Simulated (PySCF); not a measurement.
# SMILES [H]/P=C(/C)CC, C4H9P

Geometry:
```tsv
atom	x (Å)	y (Å)	z (Å)
C1	-1.244	-1.120	-0.322
C2	-0.806	0.152	0.403
C3	0.511	0.694	-0.071
C4	1.621	-0.292	-0.257
P5	0.813	2.320	-0.377
H6	-2.241	-1.406	0.007
H7	-0.569	-1.946	-0.112
H8	-1.272	-0.957	-1.397
H9	-1.580	0.916	0.294
H10	-0.719	-0.073	1.473
H11	1.414	-0.947	-1.104
H12	1.731	-0.918	0.629
H13	2.562	0.220	-0.447
H14	-0.477	2.789	-0.084
```

Theory: GIAO B3LYP/pcSseg-1 magnetisability, rotational g tensor and spin-rotation constants, non-relativistic, gas phase in PySCF 2.14.0. Geometry: GFN2-xTB, dihedral held. The dihedral C1–C2–C3–C4 is held at 315°.

Task: What are the magnetisability and the molar susceptibility?

Result: Isotropic -977 × 10⁻³⁰ J/T², or -58.8 × 10⁻⁶ cm³/mol; principal values -1100, -951, -881 × 10⁻³⁰ J/T², anisotropy 193 × 10⁻³⁰ J/T² (root of half the summed squared differences of the principal values). The susceptibility is in cgs units.

Task: Split it along the inertial axes a, b, c into diamagnetic and paramagnetic parts about the centre of mass, with the quadrupole moment.

Result: 
```csv
axis,χ (10⁻⁶ cm³/mol),diamagnetic (10⁻⁶ cm³/mol),paramagnetic (10⁻⁶ cm³/mol),summed x² of all electrons (Å²),quadrupole Θ (D Å)
a,-58.0,-287.7,229.7,118.2,-3.27
b,-53.5,-572.5,519.0,51.1,+3.40
c,-65.0,-718.1,653.1,16.8,-0.13
```
Anisotropies 2χaa − χbb − χcc = +2.5 and 2χbb − χaa − χcc = +16.0 × 10⁻⁶ cm³/mol. Θ is traceless in Buckingham's convention.

Task: And the rotational g tensor?

Result: 
```csv
axis,rotational constant (GHz),g,nuclear part,electronic part
a,6.6518,-0.0403,0.6775,-0.7178
b,2.4766,-0.0248,0.5791,-0.6039
c,1.9498,-0.0071,0.5911,-0.5982
```
Asymmetric top; isotopes 12C, 1H, 31P; no vibrational averaging.

Run time: the PySCF run behind this (14 atoms in its input) needed 14 s of wall time on one thread of Arm Neoverse V1, with a peak memory of 0.78 GiB. The host was shared with other jobs.
